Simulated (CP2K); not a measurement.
**CH8BN (B(NH2Me)H3): PM6**

What is the vertical electron affinity of CH8BN (B(NH2Me)H3) at PM6? 

The results are computed with CP2K 2026.2.

2 further runs of the same task are left out: 1 that didn't finish, 1 set aside as unsound or not needed.

## 1. The structure to begin with

CH8BN has 11 atoms, charge 0, and is taken as a singlet. As SMILES, `[H]B([H])([H])<-NC`. The shape is that of a GFN2-xTB optimisation.

Bond lengths: B1–N2 1.648 Å, N2–C3 1.458 Å, N2–H4 1.015 Å, N2–H5 1.015 Å, C3–H6 1.093 Å, C3–H7 1.088 Å, C3–H8 1.088 Å, B1–H9 1.191 Å, B1–H10 1.191 Å, B1–H11 1.193 Å. Some angles: B1–N2–C3 114.3°, B1–N2–H4 106.0°, B1–N2–H5 106.0°, C3–N2–H4 110.8°, C3–N2–H5 110.8°, N2–B1–H9 106.1°, N2–B1–H10 106.1°, N2–B1–H11 104.9°, N2–C3–H6 112.3°, N2–C3–H7 108.8°.

## 2. The energy at PM6

Contents of molecule.xyz:

```xyz
11

B     -0.247030    -0.399310    -1.271070
N     -0.247190    -0.416380     0.376540
C      0.435540     0.716530     0.988820
H      0.191290    -1.290670     0.647950
H     -1.222580    -0.442750     0.656260
H      0.407770     0.675750     2.080970
H      1.470650     0.725770     0.653490
H     -0.036760     1.635590     0.648710
H      0.896990    -0.418910    -1.601980
H     -0.810600     0.600240    -1.591260
H     -0.838070    -1.385860    -1.588420
```

Contents of run.inp:

```
&global
    project run
    run_type ENERGY
    print_level MEDIUM
&end global

&force_eval
    method QS
    &dft
        &qs
            method PM6
            eps_default 1.0E-10
            &se
                &coulomb
                    cutoff [angstrom] 50
                    rc_range [angstrom] 0
                &end coulomb
                &exchange
                    cutoff [angstrom] 50
                    rc_range [angstrom] 0
                &end exchange
            &end se
        &end qs
        ! isolated system
        &poisson
            periodic NONE
            poisson_solver ANALYTIC
        &end poisson
        ! SCF settings
        &scf
            scf_guess ATOMIC
            eps_scf 1.0E-06
            max_scf 50
            &ot
                minimizer DIIS
                preconditioner FULL_ALL
            &end ot
            &outer_scf
                eps_scf 1.0E-06
                max_scf 5
            &end outer_scf
        &end scf
        &print
            &moments
                periodic F
                reference COM
                max_moment 1
            &end moments
            &mo_cubes
                nlumo 5
                nhomo -1
                write_cube F
            &end mo_cubes
            &hirshfeld OFF
            &end hirshfeld
        &end print
    &end dft
    ! structure
    &subsys
        &cell
            abc 14.7 15 15.7
            periodic NONE
        &end cell
        &topology
            coord_file_name molecule.xyz
            coord_file_format XYZ
            &center_coordinates
            &end center_coordinates
        &end topology
    &end subsys
&end force_eval
```

Launch:

```sh
$ OMP_NUM_THREADS=1 cp2k.psmp -i run.inp > run.out 2>&1
```

Standard output:

```text
CP2K| version string:                                       CP2K version 2026.2
[...]
 GLOBAL| Method name                                                        CP2K
[...]
 GLOBAL| Run type                                                         ENERGY
[...]
                             - Atoms:                                         11
[...]
                             - Spherical basis functions:                     20
[...]
 Number of electrons:                                                         20
[...]
     1 OT DIIS     0.15E+00    0.0     0.38744581       -12.4708587923 -1.25E+01
[...]
     7 OT DIIS     0.15E+00    0.0     0.00000076       -17.1509372112 -1.51E-10
  *** SCF run converged in     7 steps ***
  Core-core repulsion energy [eV]:                           1142.83495363638667
  Core Hamiltonian energy [eV]:                              -714.51845616117032
  Two-electron integral energy [eV]:                        -1790.03446685910194
  Electronic energy [eV]:                                   -1609.53568959072140
  Total energy [eV]:                                         -466.70073595433473
  Atomic reference energy [eV]:                               465.93536659678944
  Heat of formation [kcal/mol]:                               -17.64983807713632
[...]
 SE_DIPOLE| Moment [Debye]         -0.20696138      -0.28519322      -5.88996093
 SE_DIPOLE| Derivative [a.u.]       0.00000000       0.00000000       0.00000000
 *** WARNING in qs_scf_post_se.F:140 :: Printing of MO cube files not ***
 *** implemented for Semi-Empirical method.                           ***
 ENERGY| Total FORCE_EVAL ( QS ) energy [hartree]            -17.150937211224857
[...]
```

Run time: 1.2 s. Hardware: 1 thread of AMD EPYC 9R45 (Zen 5), shared host; peak memory 0.19 GiB.

## 3. The doublet anion

molecule.xyz is that of step 2.

Contents of molecule.inp:

```
&GLOBAL
 PROJECT molecule
 RUN_TYPE ENERGY
 PRINT_LEVEL MEDIUM
&END

&FORCE_EVAL
 METHOD Quickstep
 &DFT
  CHARGE -1
  MULTIPLICITY 2
  UKS T
  &QS
   METHOD PM6
   EPS_DEFAULT 1.0E-10
   &SE
    &COULOMB
     CUTOFF [angstrom] 50
     RC_RANGE [angstrom] 0
    &END
    &EXCHANGE
     CUTOFF [angstrom] 50
     RC_RANGE [angstrom] 0
    &END
   &END
  &END
  &POISSON
   PERIODIC NONE
   POISSON_SOLVER ANALYTIC
  &END
  &SCF
   SCF_GUESS ATOMIC
   EPS_SCF 1.0E-06
   MAX_SCF 80
   ADDED_MOS 8
   &DIAGONALIZATION
    ALGORITHM STANDARD
   &END
   &MIXING
    METHOD DIRECT_P_MIXING
    ALPHA 0.4
   &END
  &END
  &PRINT
   &MOMENTS
    PERIODIC F
    REFERENCE COM
    MAX_MOMENT 1
   &END
   &MO ON
    ENERGIES T
    OCCUPATION_NUMBERS T
    NDIGITS 6
    &EACH
     QS_SCF 0
    &END
    ADD_LAST NUMERIC
   &END
   &HIRSHFELD OFF
   &END
  &END
 &END
 &SUBSYS
  &CELL
   ABC 14.7 15 15.7
   PERIODIC NONE
  &END
  &TOPOLOGY
   COORD_FILE_NAME molecule.xyz
   COORD_FILE_FORMAT XYZ
   &CENTER_COORDINATES
   &END
  &END
 &END
&END
```

Launch:

```sh
$ OMP_NUM_THREADS=1 cp2k.psmp molecule.inp > molecule.out
```

Standard output:

```text
CP2K| version string:                                       CP2K version 2026.2
[...]
 GLOBAL| Method name                                                        CP2K
[...]
 GLOBAL| Run type                                                         ENERGY
[...]
                             - Atoms:                                         11
[...]
                             - Spherical basis functions:                     20
[...]
 Number of electrons:                                                         11
[...]
     1 P_Mix/Diag. 0.40E+00    0.0     0.42755482       -11.2722423573 -1.13E+01
[...]
    22 DIIS/Diag.  0.31E-06    0.0     0.00000027       -17.1125060325 -9.23E-12
  *** SCF run converged in    22 steps ***
  Core-core repulsion energy [eV]:                           1142.83495363638667
  Core Hamiltonian energy [eV]:                              -733.20526347124473
  Two-electron integral energy [eV]:                        -1750.56932112696973
  Electronic energy [eV]:                                   -1608.48992403472971
  Total energy [eV]:                                         -465.65497039834298
  Atomic reference energy [eV]:                               465.93536659678944
  Heat of formation [kcal/mol]:                                 6.46609045846406
[...]
 SE_DIPOLE| Moment [Debye]         -0.26838418      -0.39581944      -5.23744402
 SE_DIPOLE| Derivative [a.u.]       0.00000000       0.00000000       0.00000000
 ENERGY| Total FORCE_EVAL ( QS ) energy [hartree]            -17.112506032512872
[...]
```

Run time: 0.91 s. Hardware: 1 thread of AMD EPYC 9R45 (Zen 5), shared host; peak memory 0.19 GiB.

## 4. Results

At PM6:

| quantity | value |
| --- | --- |
| singlet CH8BN: total energy | -17.15094 Eh |
| singlet CH8BN: dipole moment | 5.90 D |
| singlet CH8BN: heat of formation | -17.6 kcal/mol |
| doublet anion: total energy | -17.11251 Eh |
| doublet anion: HOMO energy (highest over α and β) | 0.70 eV |
| doublet anion: LUMO energy (lowest over α and β) | 9.14 eV |
| doublet anion: heat of formation | 6.5 kcal/mol |
| vertical electron affinity (to the doublet anion) | -1.046 eV |

In words: The anion lies 1.05 eV (101 kJ/mol) above the neutral: the electron isn't bound at this level. The HOMO (doublet anion) lies at positive energy, 0.70 eV: the electron is unbound at this level or held by a compact basis; values depend on the basis.
